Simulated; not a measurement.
Input file for the program: R-CCSD(T)/aug-cc-pVDZ on CH4O (SMILES CO).

Input:
```yaml
crystal:
  periodic: [false, false, false]
  atoms:
    - {symbol: C, position_ang: [0.65683229, 0.27041643, 3.58323182]}
    - {symbol: O, position_ang: [-0.69177518, 0.00226687, 3.22935982]}
    - {symbol: H, position_ang: [1.26678373, -0.63956875, 3.60637250]}
    - {symbol: H, position_ang: [0.64228412, 0.69953575, 4.58417499]}
    - {symbol: H, position_ang: [1.12538947, 0.99218627, 2.90500016]}
    - {symbol: H, position_ang: [-0.70631986, -0.37616700, 2.34484376]}
basis:
  gaussian:
    orbitals: aug-cc-pVDZ
magnetization: {spin_polarized: false}
correlation: {method: ccsd_t, electrons: outside_noble_gas}
scf: {lower_state_search: off}
```

The log:

```
WARN dft: RAYON_NUM_THREADS=1 ignored (pool sized by the plan → 1); use --threads N
Functional definition: HF
these checks for a lower state are left out or cut short: stability, starts, cluster_reference, orbital_swaps, neighbouring_geometries, increment
integrals: 0.07 GiB planned
791 factors; integrals over basis functions are off by at most 8.6e-4 eV
mean field: 0.13 GiB planned
mean field evaluation 1: about -3129.0738 eV, gradient 3.0e1 eV
mean field evaluation 2: about -3129.0739 eV, gradient 3.0e1 eV
mean field evaluation 4: about -3130.9619 eV, gradient 2.7e0 eV
mean field evaluation 8: about -3130.9833 eV, gradient 1.0e-4 eV
mean field -3130.98333782 eV, -115.0615154081 hartree, gradient 1.0e-6 eV, S^2 0.000000; 0 other end points of the search recorded, 0 dependent functions left out
2 core orbitals not correlated
reference -3130.98333782 eV, -115.0615154081 hartree; 7, 7 occupied and 73, 73 virtual orbitals, 791 factors
second order -9.80001367 eV of doubles, -0.00000000 eV of singles
coupled cluster: 0.23 GiB planned
cycle   1  -10.13219011 eV  change   -3.3e-1 eV  update   6.8e-2
cycle   2  -10.37535589 eV  change   -2.4e-1 eV  update   1.9e-2
cycle   3  -10.43671151 eV  change   -6.1e-2 eV  update   9.1e-3
cycle   4  -10.43451321 eV  change    2.2e-3 eV  update   1.8e-3
cycle   5  -10.43445703 eV  change    5.6e-5 eV  update   6.6e-4
cycle   6  -10.43469337 eV  change   -2.4e-4 eV  update   2.2e-4
cycle   7  -10.43462810 eV  change    6.5e-5 eV  update   7.4e-5
cycle   8  -10.43460343 eV  change    2.5e-5 eV  update   2.7e-5
cycle   9  -10.43460646 eV  change   -3.0e-6 eV  update   9.8e-6
perturbative correction -0.28432793 eV, -0.0104488586 hartree
Total energy: -3141.70227220 eV, -115.4554289811 hartree
Checks for a lower state left out: stability, starts, cluster_reference, orbital_swaps, neighbouring_geometries, increment
```

The calculation finished and met its thresholds.

Cost: around 6 core-seconds (rough).
